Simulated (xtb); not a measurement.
xtb input (GFN1-xTB):

```bash
xtb mol.xyz --gfn 1 --opt tight --chrg 0 --uhf 0
```
mol.xyz:
```
2

Na    -0.00000000    -0.00000000    -1.52722632
Na     0.00000000     0.00000000     1.52722632
```

End of the output:

```
         :::::::::::::::::::::::::::::::::::::::::::::::::::::
         ::                     SUMMARY                     ::
         :::::::::::::::::::::::::::::::::::::::::::::::::::::
         :: total energy              -0.535713863809 Eh    ::
         :: gradient norm              0.000000289810 Eh/a0 ::
         :: HOMO-LUMO gap              2.388197382132 eV    ::
         ::.................................................::
         :: SCC energy                -0.538408097184 Eh    ::
         :: -> electrostatic           0.000210144492 Eh    ::
         :: repulsion energy           0.002881745535 Eh    ::
         :: dispersion energy         -0.000187512159 Eh    ::
         :: halogen bond corr.         0.000000000000 Eh    ::
         :: add. restraining           0.000000000000 Eh    ::
         :: total charge              -0.000000000000 e     ::
         :::::::::::::::::::::::::::::::::::::::::::::::::::::

           -------------------------------------------------
          |                Property Printout                |
           -------------------------------------------------

    * Orbital Energies and Occupations

         #    Occupation            Energy/Eh            Energy/eV
      -------------------------------------------------------------
         1        2.0000           -0.2750673              -7.4850 (HOMO)
         2                         -0.1873027              -5.0968 (LUMO)
         3                         -0.1739958              -4.7347
         4                         -0.1739958              -4.7347
         5                          0.0079468               0.2162
         6                          0.1553415               4.2271
         7                          0.1553415               4.2271
         8                          5.3047976             144.3509
      -------------------------------------------------------------
                  HL-Gap            0.0877646 Eh            2.3882 eV
             Fermi-level           -0.2311850 Eh           -6.2909 eV

  Mulliken/CM5 charges         n(s)   n(p)   n(d)
     1Na   -0.00000 -0.00000   0.861  0.139  0.000
     2Na   -0.00000 -0.00000   0.861  0.139  0.000

Wiberg/Mayer (AO) data.
largest (>0.10) Wiberg bond orders for each atom

 ---------------------------------------------------------------------------
     #   Z sym  total        # sym  WBO       # sym  WBO       # sym  WBO
 ---------------------------------------------------------------------------
     1  11 Na   1.000 --     2 Na   1.000
     2  11 Na   1.000 --     1 Na   1.000
 ---------------------------------------------------------------------------

Topologies differ in total number of bonds
Writing topology from bond orders to xtbtopo.mol

 dipole moment from electron density (au)
     X       Y       Z
   0.0000  -0.0000   0.0000  total (Debye):    0.000

           -------------------------------------------------
          |                Geometry Summary                 |
           -------------------------------------------------

      molecular mass/u    :       45.9795386
   center of mass at/Å    :        0.0000000       0.0000000       0.0000000
  moments of inertia/u·Å² :        0.0000000E+00   0.9442927E+02   0.9442927E+02
rotational constants/cm⁻¹ :             Infinity   0.1785213E+00   0.1785213E+00

 * 1 selected distances

     #   Z          #   Z                                           value/Å
     0   0          0   0                                         0.0000000 (max)

 * 0 distinct bonds (by element types)

   Z      Z             #   av. dist./Å        max./Å        min./Å

optimized geometry written to: xtbopt.xyz

           -------------------------------------------------
          | TOTAL ENERGY               -0.535713863809 Eh   |
          | GRADIENT NORM               0.000000289810 Eh/α |
          | HOMO-LUMO GAP               2.388197382132 eV   |
           -------------------------------------------------

------------------------------------------------------------------------
------------------------------------------------------------------------
 total:
 SCF:
 ANC optimizer:
Note: The following floating-point exceptions are signalling: IEEE_DIVIDE_BY_ZERO IEEE_DENORMAL
normal termination of xtb
```
